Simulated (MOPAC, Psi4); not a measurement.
Approach curve of the dimer HF ··· HF (SMILES F and F). Monomers: optimised at B3LYP-D3(BJ) (def2-TZVP), held rigid. Orientation: a higher rigid-body minimum at GFN2-xTB. R is the distance of the centres of mass, along which the second monomer moves.

Geometry at R = 2.71 Å (first 2 atoms: monomer A):
```
4

F      0.4622     0.0000     0.0000
H     -0.4622     0.0000     0.0000
F      1.8259    -0.3161    -2.3390
H      1.6520    -0.1918    -1.4396
```

Methods: AM1, restricted, heats of formation (MOPAC); CCSD(T)/aug-cc-pVDZ = DF-CCSD(T)/aug-cc-pVDZ, frozen core, counterpoise-corrected run with Psi4 1.11.

Interaction energies in kJ/mol:

```json
[
 {"R / Å": "2.11", "AM1": "87.40"},
 {"R / Å": "2.31", "AM1": "28.28"},
 {"R / Å": "2.54", "AM1": "-4.50"},
 {"R / Å": "2.71", "AM1": "-12.16"},
 {"R / Å": "2.93", "AM1": "-13.44"},
 {"R / Å": "3.14", "AM1": "-11.84"},
 {"R / Å": "3.44", "AM1": "-8.61"},
 {"R / Å": "3.68", "AM1": "-6.37"},
 {"R / Å": "4.22", "AM1": "-3.64"},
 {"R / Å": "4.91", "AM1": "-2.30"},
 {"R / Å": "5.94", "AM1": "-1.30"},
 {"R / Å": "7.20", "AM1": "-0.73"}
]
```

Q: What does CCSD(T)/aug-cc-pVDZ give at the same points?

A: 2.11: 63.47; 2.31: 11.39; 2.54: -9.74; 2.71: -14.22; 2.93: -14.62; 3.14: -12.95; 3.44: -10.03; 3.68: -8.05; 4.22: -5.02; 4.91: -2.98; 5.94: -1.58; 7.20: -0.84 (kJ/mol).
